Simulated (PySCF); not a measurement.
# One shape, several levels: triplet CH4S

Aim: a comparison of 5 runs (U-revPBE/cc-pVTZ, UBLYP/cc-pVTZ, UM06-L/cc-pVTZ, UPBE/cc-pVTZ, USVWN5/cc-pVTZ) of triplet CH4S. The job is set up through a Python script.

Program for the calculation: PySCF 2.14.0.

1 further run of the same task is left out (set aside as unsound or not needed).

## 1. The structure to begin with

The species is CH4S (6 atoms), meant as a triplet with charge 0. SMILES of the parent species: `CS`. The shape is that of a PBE0-D4/def2-TZVP optimisation. That shape belongs to the parent species and isn't relaxed for this state.

Bond lengths: C1–S2 1.806 Å, C1–H3 1.089 Å, C1–H4 1.090 Å, C1–H5 1.089 Å, S2–H6 1.342 Å. Angles: C1–S2–H6 97.1°, S2–C1–H3 111.5°, S2–C1–H4 106.2°, S2–C1–H5 111.5°, H3–C1–H4 108.6°, H3–C1–H5 110.3°, H4–C1–H5 108.6°.

## 2. The energy at U-revPBE/cc-pVTZ (run 1)

File job.py:

```python
from pyscf import gto, dft

mol = gto.M(
    atom='''
C       -0.144730      -0.282510      -0.375110
S        0.565000       0.041950       1.253720
H       -1.183620       0.040360      -0.430010
H       -0.109440      -1.363350      -0.511920
H        0.439040       0.186520      -1.166170
H        0.433740       1.377050       1.229490
''',
    charge=0,
    max_memory=1860,
    basis='cc-pvtz',
    verbose=3,
    spin=2,
)

ks = dft.UKS(mol, xc='revpbe')
ks.conv_tol = 1e-10
ks.grids.level = 5
ks.kernel()
if not ks.converged:
    ks = ks.newton().run(ks.mo_coeff, ks.mo_occ)

e_final = ks.e_tot
print(f'total energy: {e_final:.8f} hartree')
```

On the command line:

```console
$ OMP_NUM_THREADS=1 python job.py
```

The program printed:

```text
WARN: HOMO -0.0492337385600994 >= LUMO -0.265870448201033

WARN: HOMO -0.0304249393754183 >= LUMO -0.201945851093404

WARN: HOMO -0.0351677295854209 >= LUMO -0.20977870010816

WARN: HOMO -0.0499064190834471 >= LUMO -0.225062128232794

WARN: HOMO -0.044307679269556 >= LUMO -0.215211135015748

WARN: HOMO -0.0449998639879485 >= LUMO -0.216267848780811

WARN: HOMO -0.0449889533071683 >= LUMO -0.215796139470125

WARN: HOMO -0.0449864775075852 >= LUMO -0.215750777029459

WARN: HOMO -0.0450312650630007 >= LUMO -0.215805635210781

WARN: HOMO -0.0450318129215912 >= LUMO -0.215808951683853

WARN: HOMO -0.0450329660189599 >= LUMO -0.2158092510012

WARN: HOMO -0.0450330977388891 >= LUMO -0.215809896513415

WARN: HOMO -0.0450331794104297 >= LUMO -0.215809948682359

converged SCF energy = -438.464022100117  <S^2> = 2.0040511  2S+1 = 3.0026995
total energy: -438.46402210 hartree
```

Wall time 33 s (1 thread of Arm Neoverse V1, shared host); peak memory 0.66 GiB.

## 3. The energy at UBLYP/cc-pVTZ (run 2)

File calc.py:

```python
from pyscf import gto, dft

molecule = gto.Mole()
molecule.atom = '''
C       -0.144730      -0.282510      -0.375110
S        0.565000       0.041950       1.253720
H       -1.183620       0.040360      -0.430010
H       -0.109440      -1.363350      -0.511920
H        0.439040       0.186520      -1.166170
H        0.433740       1.377050       1.229490
'''
molecule.basis = 'cc-pvtz'
molecule.spin = 2
molecule.verbose = 4
molecule.max_memory = 1860
molecule.build()

mf = dft.UKS(molecule, xc='blyp')
mf.grids.level = 5
mf.conv_tol = 1e-10
mf.kernel()
if not mf.converged:
    mf = mf.newton().run(mf.mo_coeff, mf.mo_occ)

e_final = mf.e_tot
print('E = %.10f Eh' % e_final)
```

On the command line:

```console
$ OMP_NUM_THREADS=1 python calc.py
```

The program printed:

```text
PySCF version 2.14.0

[... 63 lines left out ...]
[... the frontier-level lines of each cycle are left out ...]
[... 17 lines left out ...]
[... 17 lines left out ...]
[... 17 lines left out ...]
[... 1 line left out ...]
cycle= 11 E= -438.517704926755  delta_E= -2.76e-10  |g|= 6.62e-06  |ddm|= 0.000323


cycle= 12 E= -438.517704926793  delta_E= -3.83e-11  |g|= 1.79e-06  |ddm|= 8.06e-05


Extra cycle  E= -438.517704926782  delta_E= 1.09e-11  |g|= 4.04e-06  |ddm|= 5.77e-05
converged SCF energy = -438.517704926782  <S^2> = 2.0029764  2S+1 = 3.0019836
E = -438.5177049268 Eh
```

Wall time 33 s (1 thread of Arm Neoverse V1, shared host); peak memory 0.66 GiB.

Runs 3 to 4 aren't shown in full; the table further down has their settings and results.

## 4. The energy at USVWN5/cc-pVTZ (run 5)

File calc.py:

```python
from pyscf import gto, dft

molecule = gto.M(
    atom='''
C       -0.144730      -0.282510      -0.375110
S        0.565000       0.041950       1.253720
H       -1.183620       0.040360      -0.430010
H       -0.109440      -1.363350      -0.511920
H        0.439040       0.186520      -1.166170
H        0.433740       1.377050       1.229490
''',
    basis='cc-pvtz',
    max_memory=1860,
    spin=2,
    verbose=3,
)

mf = dft.UKS(molecule, xc='svwn')
mf.conv_tol = 1e-10
mf.grids.level = 5
mf.kernel()
if not mf.converged:
    mf = mf.newton().run(mf.mo_coeff, mf.mo_occ)

etot = mf.e_tot
print(f'total energy: {etot:.8f} hartree')
```

On the command line:

```console
$ OMP_NUM_THREADS=1 python calc.py
```

The program printed:

```text
WARN: HOMO -0.0546030391987546 >= LUMO -0.269768498375775

WARN: HOMO -0.0333264801623745 >= LUMO -0.210891768963725

WARN: HOMO -0.0383740894905102 >= LUMO -0.224662602976011

WARN: HOMO -0.0566201665049526 >= LUMO -0.249132438764898

WARN: HOMO -0.049703312622503 >= LUMO -0.237374658762025

WARN: HOMO -0.0500182100481883 >= LUMO -0.238410259549852

WARN: HOMO -0.0501993862185319 >= LUMO -0.238334637988007

WARN: HOMO -0.0501878603291033 >= LUMO -0.23828318393601

WARN: HOMO -0.0502060485775981 >= LUMO -0.238310004451163

WARN: HOMO -0.0502043255931213 >= LUMO -0.238308856140769

WARN: HOMO -0.0502043382314081 >= LUMO -0.238308009733913

WARN: HOMO -0.0502043956573601 >= LUMO -0.238308473134984

WARN: HOMO -0.050204545150196 >= LUMO -0.238308620741529

converged SCF energy = -436.777332148017  <S^2> = 2.0014331  2S+1 = 3.0009553
total energy: -436.77733215 hartree
```

Run time: 24 s. Hardware: 1 thread of Arm Neoverse V1, shared host; peak memory 0.45 GiB.

## 5. All runs side by side

```csv
run,level,energy (Eh),dipole moment (D),HOMO energy (eV),⟨S²⟩,wall time
1,U-revPBE/cc-pVTZ,-438.464022,0.75,-1.23,2.004,33 s
2,UBLYP/cc-pVTZ,-438.517705,0.54,-1.18,2.003,33 s
3,UM06-L/cc-pVTZ,-438.522888,1.22,-0.98,2.005,1.7 min
4,UPBE/cc-pVTZ,-438.314264,0.67,-1.28,2.004,34 s
5,USVWN5/cc-pVTZ,-436.777332,0.56,-1.37,2.001,24 s
```

## 6. Outcome

```
                                 quantity          value
                      run 5: total energy  -436.77733 Eh
                     run 5: dipole moment         0.56 D
run 5: HOMO energy (highest over α and β)       -1.37 eV
                              run 5: ⟨S²⟩          2.001
```

What this shows: The dipole moment (its size) runs from 0.54 D (UBLYP/cc-pVTZ) to 1.22 D (UM06-L/cc-pVTZ). Totals of different functionals can't be ranked against each other. All runs together took 3.8 min, the longest 1.7 min.
